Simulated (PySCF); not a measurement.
## Worked example for cyanoketene: ionisation energy to the radical cation

Structure: `N#CC=C=O` (C3HNO).

Level of theory: ωB97X-D3(BJ)/ma-def2-TZVP single points in PySCF, grid level 2; every species was optimised with PBE0-D3(BJ)/def2-SVP. Zero-point energies come from unscaled PBE0-D3(BJ)/def2-SVP harmonic frequencies.

| state | structure | E / Eh |
| --- | --- | --- |
| parent | parent | -245.002866 |
| radical cation | parent | -244.624453 |
| radical cation | radical cation | -244.630557 |
| parent | radical cation | -244.995408 |

Zero-point energy of the radical cation less that of the parent: -0.027 eV. 1 Eh = 27.2114 eV.

Work out the vertical and adiabatic ionisation energy.

Vertical: (-244.624453) − (-245.002866) = 0.378413 Eh = 10.30 eV. Adiabatic: 0.372309 Eh = 10.131 eV, and 10.10 eV with zero-point energy.

And the inner reorganisation energy of self-exchange?

The radical cation relaxes by 166.1 meV and the parent by 203.0 meV, so λ = 369 meV.

---

## Worked example for 2-propanethiol: ionisation energy to the radical cation

Structure: `CC(C)S` (C3H8S).

Energies: ωB97X-D3(BJ)/ma-def2-TZVP (PySCF, density fitting, integration grid level 2) on PBE0-D3(BJ)/def2-SVP structures. The prefix ma- adds one diffuse s and one diffuse p function on all atoms but H. Zero-point energies come from unscaled PBE0-D3(BJ)/def2-SVP harmonic frequencies.

```csv
state,structure,E / Eh
parent,parent,-517.475078
radical cation,parent,-517.136230
radical cation,radical cation,-517.138431
parent,radical cation,-517.471611
```

Zero-point energy of the radical cation less that of the parent: -0.048 eV. 1 Eh = 27.2114 eV.

Work out the vertical and adiabatic ionisation energy.

Vertical: (-517.136230) − (-517.475078) = 0.338848 Eh = 9.22 eV. Adiabatic: 0.336647 Eh = 9.161 eV, and 9.11 eV with zero-point energy.

And the inner reorganisation energy of self-exchange?

The radical cation relaxes by 59.9 meV and the parent by 94.4 meV, so λ = 154 meV.

---

**Worked example for methanethiol: ionisation energy to the radical cation**

Structure: `CS` (CH4S).

Level of theory: ωB97X-D3(BJ)/ma-def2-TZVP single points in PySCF, grid level 2; every species was optimised with PBE0-D3(BJ)/ma-def2-SVP. Zero-point energies come from unscaled PBE0-D3(BJ)/ma-def2-SVP harmonic frequencies.

```
         state       structure       E / Eh
        parent          parent  -438.767482
radical cation          parent  -438.418235
radical cation  radical cation  -438.419948
        parent  radical cation  -438.765256
```

Zero-point energy of the radical cation less that of the parent: -0.040 eV. 1 Eh = 27.2114 eV.

Work out the vertical and adiabatic ionisation energy.

Vertical: (-438.418235) − (-438.767482) = 0.349247 Eh = 9.50 eV. Adiabatic: 0.347534 Eh = 9.457 eV, and 9.42 eV with zero-point energy.

And the inner reorganisation energy of self-exchange?

The radical cation relaxes by 46.6 meV and the parent by 60.6 meV, so λ = 107 meV.

Timing: 15 timed runs behind this (inputs of 6 to 12 atoms) took 2 s to 11 min of wall time each (median 11 s), on one thread of Arm Neoverse V1 or Intel Xeon Platinum 8488C. The hosts were shared with other jobs, which can slow a run.
